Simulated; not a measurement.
A made-up structure of C$_{4}$H$_{5}$ (charge -1), singlet:

```
atom    x (Å)    y (Å)    z (Å)
  C1  -0.6484   0.8638  -0.2629
  C2   0.7071   0.6035  -0.5265
  C3   0.5448  -0.7258   0.2214
  C4  -0.9187  -0.3218   0.4421
  H5  -1.1698  -0.3836   1.4701
  H6   1.5545   1.2923  -0.4643
  H7   1.1508  -0.8243   1.1366
  H8   0.6926  -1.6319  -0.3881
  H9  -1.7959  -0.9705   0.3639
```

It is relaxed with PBE-D4/def2-SVPD and then PBE0-D4/def2-TZVPD. Atoms count as bonded within 1.22 times the sum of their covalent radii (H–H: 0.88 Å). The end point is not checked to be a true minimum.

Problem. Does its bonding change? (A judgement: the text doesn't fix the answer.)

Solution. The calculation gives: No: no bond forms or breaks.

Where it ends: The first stage lowers the energy by 1.44 eV in 7 steps. It ends as C₄H₅ ([C]1[CH][CH2][CH2]1), total charge -1:
| atom | x (Å) | y (Å) | z (Å) |
| --- | --- | --- | --- |
| C1 | -0.6675 | 1.0275 | -0.1448 |
| C2 | 0.6263 | 0.6392 | -0.3295 |
| C3 | 0.5656 | -0.7342 | 0.2888 |
| C4 | -0.9176 | -0.3546 | 0.5305 |
| H5 | -1.2140 | -0.3091 | 1.5902 |
| H6 | 1.4812 | 1.1520 | -0.7888 |
| H7 | 1.1626 | -0.9148 | 1.2019 |
| H8 | 0.7285 | -1.6041 | -0.3742 |
| H9 | -1.6481 | -1.0003 | 0.0183 |

Labels in which every atom is bracketed show which atoms are joined, not bond orders.

For scale, one of the runs: PBE0-D4/def2-TZVPD relaxation, 193 basis functions, launched by `dft run in.yaml --threads 2 --pin off --events-out ev --progress --plain --max-ram 4352MiB`. Hardware: 2 CPU threads of an Arm Neoverse V2, shared host. Wall time about 23 s.
